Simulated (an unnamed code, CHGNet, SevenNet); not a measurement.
# Chalcopyrite AgInSe2: properties by level of theory

```
level (code)     lattice constant a (Å)  c axis length (Å)
---------------  ----------------------  -----------------
CHGNet 0.3.0                      6.218             11.989
SevenNet-0                        6.218             12.040
SevenNet-l3i5                     6.212             12.042
PBE (unnamed code)                      6.194             12.073
PBEsol (unnamed code)                   6.062             11.881
r²SCAN (unnamed code)                   6.148             11.884
```

Caveats: the gap of the solid is closed in this run (PBEsol); the relaxation could not lower the start's symmetry, so the cell can be a saddle point above a distorted one (CHGNet 0.3.0, SevenNet-0, SevenNet-l3i5, PBE). The unnamed code's density-functional and Hartree–Fock values are scalar-relativistic unless marked +SOC, with PAW data made under PBE.

Computed values are for the static lattice.

The unnamed code is a program for electronic structure.
